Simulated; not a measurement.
Related cells compared by their volume per atom.

Cell A: IrW (CsCl type, Pm-3m), 2 atoms in the cell; this is a structure built by hand that this text hasn't matched to a measured one; spin state with PBE: run without spin, k-point mesh 16×16×16 on the run's own vectors.
```xyz
2
Lattice="3.1542 0.0000 0.0000 0.0000 3.1542 0.0000 0.0000 0.0000 3.1542" Properties=species:S:1:pos:R:3 pbc="T T T"
Ir     0.0000     0.0000     0.0000
W      1.5771     1.5771     1.5771
```

Cell B: IrW (P4/mmm), 2 atoms in the cell; this is a structure built by hand that this text hasn't matched to a measured one; spin state with PBE: run without spin, k-point mesh 18×18×12 on the run's own vectors.
```
CELL_PARAMETERS angstrom
      2.77589     0.00000     0.00000
      0.00000     2.77589     0.00000
      0.00000     0.00000     3.93380
ATOMIC_POSITIONS crystal
  Ir 0.00000 0.00000 0.00000
  W  0.50000 0.50000 0.50000
```

Computed with an electronic-structure code (plane waves, PAW), its PAW set soft_1. Each column's cells are at rest at that level. No structure search was made; lower ones may exist. The meshes named are those of the closing points.

Values (Å³):

```
system    PBE
------  -----
A       15.69
B       15.16
```

With PBE the value of A exceeds that of B by 0.53 Å³.

The program is a quantum-chemistry and plane-wave code.
